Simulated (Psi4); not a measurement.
# C3H4O2 (methylglyoxal) at B3LYP/6-31G(d) (Cartesian functions)

What is the energy change on altering one bond length of C3H4O2 (methylglyoxal) at B3LYP/6-31G* (Cartesian functions)? 

The results are computed with Psi4 1.11.

1 further run of the same task is left out (set aside as unsound or not needed).

## (1) The structure to begin with

C3H4O2 has 9 atoms, charge 0, and is taken as a singlet. As SMILES, `CC(=O)C=O`. Geometry: relaxed at PBE0-D4/def2-TZVP. This is one conformer, not always the lowest.

Bond lengths: C1–C2 1.491 Å, C2–O3 1.205 Å, C2–C4 1.530 Å, C4–O5 1.197 Å, C1–H6 1.093 Å, C1–H7 1.088 Å, C1–H8 1.093 Å, C4–H9 1.109 Å. Some angles: C1–C2–O3 125.3°, C1–C2–C4 117.2°, O3–C2–C4 117.5°, C2–C4–O5 123.3°, C2–C1–H6 109.8°, C2–C1–H7 110.1°, C2–C1–H8 109.7°, C2–C4–H9 113.2°, O5–C4–H9 123.5°, H6–C1–H7 110.6°.

## (2) Energy and forces at B3LYP/6-31G(d) (Cartesian functions)

Input file run.py:

```python
import psi4

psi4.set_memory('2200 MB')
psi4.set_num_threads(1)
psi4.set_output_file('output.dat', False)

mol = psi4.geometry("""
0 1
C     -0.05090922    -1.83244853    -1.22561967
C      0.88607368    -0.07264107     0.76652961
O      2.66045092    -0.46234039     2.13831960
C     -0.52358642     2.43039567     1.08785864
O     -2.31224999     3.01889418    -0.16684392
H     -2.03782396    -2.28208996    -0.88386270
H      1.08593112    -3.54482385    -1.24786175
H      0.01428633    -0.89650497    -3.06640189
H      0.27780864     3.64157783     2.59786320
units au
symmetry c1
no_reorient
no_com
""")

psi4.set_options({
    'basis': '6-31G*',
    'puream': False,
    'e_convergence': 1e-09,
    'd_convergence': 1e-08,
    'scf_type': 'pk',
    'dft_radial_points': 99,
    'dft_spherical_points': 590,
})

energy_value, wavefunction = psi4.gradient('b3lyp', return_wfn=True)
psi4.oeprop(wavefunction, 'LOWDIN_CHARGES', 'WIBERG_LOWDIN_INDICES', 'MULLIKEN_CHARGES', title='B3LYP')
print('gradient / Eh bohr^-1')
print(energy_value.np.round(6))
print(f'energy = {wavefunction.energy():.10f} Eh')
```

Started as:

```bash
python run.py
```

output.dat (excerpt; [...] marks lines left out):

```text
[...]
  Running in c1 symmetry.
[...]
  Nuclear repulsion =  160.594026071262249
[...]
  Multiplicity = 1
[...]
  Nalpha       = 19
  Nbeta        = 19
[...]
    Number of basis functions: 83
[...]
   @RKS iter   1:  -266.88619737190930   -3.80369e-01   9.44401e-03 DIIS/ADIIS
[...]
   @RKS iter  12:  -267.14731256696081   -1.36424e-12   2.90549e-09 DIIS
[...]
    Orbital Energies [Eh]
    ---------------------
    Doubly Occupied:
       1A    -19.183902     2A    -19.171709     3A    -10.295603
       4A    -10.295178     5A    -10.202330     6A     -1.087052
       7A     -1.070049     8A     -0.771043     9A     -0.676721
      10A     -0.554359    11A     -0.496621    12A     -0.478523
      13A     -0.470031    14A     -0.440068    15A     -0.413687
      16A     -0.412547    17A     -0.377791    18A     -0.320247
      19A     -0.254654
[...]
  @RKS Final Energy:  -267.14731256696081
   => Energetics <=
    Nuclear Repulsion Energy =            160.5940260712622489
    One-Electron Energy =                -681.2527159719721794
    Two-Electron Energy =                 281.7402200089763937
    DFT Exchange-Correlation Energy =     -28.2288426752271668
    Empirical Dispersion Energy =           0.0000000000000000
    VV10 Nonlocal Energy =                  0.0000000000000000
    Total Energy =                       -267.1473125669607498
[...]
 Multipole Moments:
 ------------------------------------------------------------------------------------
     Multipole            Electronic (a.u.)      Nuclear  (a.u.)        Total (a.u.)
 ------------------------------------------------------------------------------------
 L = 1.  Multiply by 2.5417464519 to convert [e a0] to [Debye]
 Dipole X            :         -4.1027811            3.9952778           -0.1075033
 Dipole Y            :        -20.7747148           20.5224258           -0.2522890
 Dipole Z            :        -17.2082895           16.9441538           -0.2641358
 Magnitude           :                                                    0.3807550
[...]
  -Total Gradient:
     Atom            X                  Y                   Z
    ------   -----------------  -----------------  -----------------
       1        0.002653247999     0.002203956045     0.003930218659
       2        0.009222113280    -0.005139495227     0.005052830422
       3       -0.016249226111     0.003967953096    -0.012322441361
       4       -0.013190422051     0.002756894676    -0.010238684948
       5        0.017474269417    -0.006263304213     0.011920929931
       6        0.002044455390     0.001347833404     0.000036894381
       7       -0.000909374092     0.002052413005     0.000450481007
       8       -0.000170547877    -0.000165957053     0.002454101716
       9       -0.000872186675    -0.000765359251    -0.001285636400
[...]
  Mulliken Charges: (a.u.)
   Center  Symbol    Alpha    Beta     Spin     Total
       1     C     3.26390  3.26390  0.00000 -0.52780
       2     C     2.80157  2.80157  0.00000  0.39687
       3     O     4.20232  4.20232  0.00000 -0.40464
       4     C     2.90787  2.90787  0.00000  0.18426
       5     O     4.17346  4.17346  0.00000 -0.34693
       6     H     0.40525  0.40525  0.00000  0.18950
       7     H     0.40774  0.40774  0.00000  0.18452
       8     H     0.40523  0.40523  0.00000  0.18954
       9     H     0.43266  0.43266  0.00000  0.13467
   Total alpha = 19.00000, Total beta = 19.00000, Total charge =  0.00000
[...]
```

On the terminal:

```text
gradient / Eh bohr^-1
[[ 2.6530e-03  2.2040e-03  3.9300e-03]
 [ 9.2220e-03 -5.1390e-03  5.0530e-03]
 [-1.6249e-02  3.9680e-03 -1.2322e-02]
 [-1.3190e-02  2.7570e-03 -1.0239e-02]
 [ 1.7474e-02 -6.2630e-03  1.1921e-02]
 [ 2.0440e-03  1.3480e-03  3.7000e-05]
 [-9.0900e-04  2.0520e-03  4.5000e-04]
 [-1.7100e-04 -1.6600e-04  2.4540e-03]
 [-8.7200e-04 -7.6500e-04 -1.2860e-03]]
energy = -267.1473125670 Eh
```

It took 14 s on 1 thread of Intel Xeon 6975P-C (Granite Rapids), shared host; peak memory 1.3 GiB.

## (3) The distorted shape: a single-point energy at B3LYP/6-31G(d) (Cartesian functions)

Input file job.inp:

```
memory 2.2 GB

molecule geom {
  0 1
  C     -0.327738    -0.516611    -0.642685
  C      0.168092     0.414639     0.411515
  O      1.107052     0.208419     1.137435
  C     -0.577868     1.739189     0.581555
  O     -1.524388     2.050609    -0.082405
  H     -1.379168    -0.754551    -0.461835
  H      0.574650    -1.875840    -0.660340
  H     -0.293238    -0.021331    -1.616785
  H     -0.153788     2.380119     1.380615
  symmetry c1
  no_reorient
  no_com
}

set {
  basis 6-31G*
  reference rks
  puream false
  e_convergence 1e-09
  d_convergence 1e-08
  scf_type pk
  dft_radial_points 99
  dft_spherical_points 590
}

result, w = energy("b3lyp", return_wfn=True)
oeprop(w, "QUADRUPOLE", "WIBERG_LOWDIN_INDICES", "MULLIKEN_CHARGES")
```

Started as:

```bash
psi4 -i job.inp -o job.out -n 1
```

job.out (excerpt; [...] marks lines left out):

```text
[...]
  Running in c1 symmetry.
[...]
  Nuclear repulsion =  158.852334314337298
[...]
  Multiplicity = 1
[...]
  Nalpha       = 19
  Nbeta        = 19
[...]
    Number of basis functions: 83
[...]
   @RKS iter   1:  -266.78545316096711   -4.46442e-01   9.50065e-03 DIIS/ADIIS
[...]
   @RKS iter  12:  -267.07073921880897   -5.00222e-12   8.90190e-09 DIIS
[...]
  @RKS Final Energy:  -267.07073921880897
   => Energetics <=
    Nuclear Repulsion Energy =            158.8523343143372983
    One-Electron Energy =                -677.6783014290837173
    Two-Electron Energy =                 279.8772336419050930
    DFT Exchange-Correlation Energy =     -28.1220057459676127
    Empirical Dispersion Energy =           0.0000000000000000
    VV10 Nonlocal Energy =                  0.0000000000000000
    Total Energy =                       -267.0707392188089102
[...]
 Multipole Moments:
 ------------------------------------------------------------------------------------
     Multipole            Electronic (a.u.)      Nuclear  (a.u.)        Total (a.u.)
 ------------------------------------------------------------------------------------
 L = 1.  Multiply by 2.5417464519 to convert [e a0] to [Debye]
 Dipole X            :         16.8660848          -17.0364782           -0.1703934
 Dipole Y            :        -52.3038334           52.2016490           -0.1021845
 Dipole Z            :        -17.5833455           17.3556321           -0.2277134
 Magnitude           :                                                    0.3022068
 L = 2.  Multiply by 1.3450342976 to convert [e a0^2] to [Debye ang]
 Quadrupole XX       :       -144.4892543          119.8240120          -24.6652424
 Quadrupole XY       :        103.1971656         -100.5422192            2.6549464
[...]
  Mulliken Charges: (a.u.)
   Center  Symbol    Alpha    Beta     Spin     Total
       1     C     3.22381  3.22381  0.00000 -0.44762
       2     C     2.79504  2.79504  0.00000  0.40993
       3     O     4.19933  4.19933  0.00000 -0.39867
       4     C     2.90877  2.90877  0.00000  0.18246
       5     O     4.17237  4.17237  0.00000 -0.34475
       6     H     0.40237  0.40237  0.00000  0.19525
       7     H     0.46640  0.46640  0.00000  0.06721
       8     H     0.40233  0.40233  0.00000  0.19535
       9     H     0.42958  0.42958  0.00000  0.14084
   Total alpha = 19.00000, Total beta = 19.00000, Total charge = -0.00000
[...]
```

Wall time 11 s (1 thread of Intel Xeon 6975P-C (Granite Rapids), shared host); peak memory 1.3 GiB.

## (4) Summary of results

Level: B3LYP/6-31G* (Cartesian functions).

| quantity | value |
| --- | --- |
| first shape: total energy | -267.14731 Eh |
| first shape: dipole moment | 0.97 D |
| first shape: HOMO energy | -6.93 eV |
| first shape: LUMO energy | -2.61 eV |
| first shape: HOMO–LUMO gap | 4.32 eV |
| first shape: largest force on an atom | 1.134 eV/Å |
| distorted shape: total energy | -267.07074 Eh |
| distorted shape: dipole moment | 0.77 D |
| distorted shape: HOMO energy | -7.04 eV |
| distorted shape: LUMO energy | -2.71 eV |
| distorted shape: HOMO–LUMO gap | 4.32 eV |
| energy change with the C1–H7 bond stretched from 1.088 to 1.632 Å | 2.084 eV |

With the C1–H7 bond stretched from 1.088 to 1.632 Å the energy rises by 2.08 eV (48 kcal/mol). The first shape isn't relaxed at this level, so the change isn't measured from a minimum. The largest force (first shape) is 1.13 eV/Å: the shape isn't a stationary point for this species at this level. Mulliken charges (first shape) run from -0.53 on C1 to +0.40 on C2. Mulliken charges (distorted shape) run from -0.45 on C1 to +0.41 on C2.
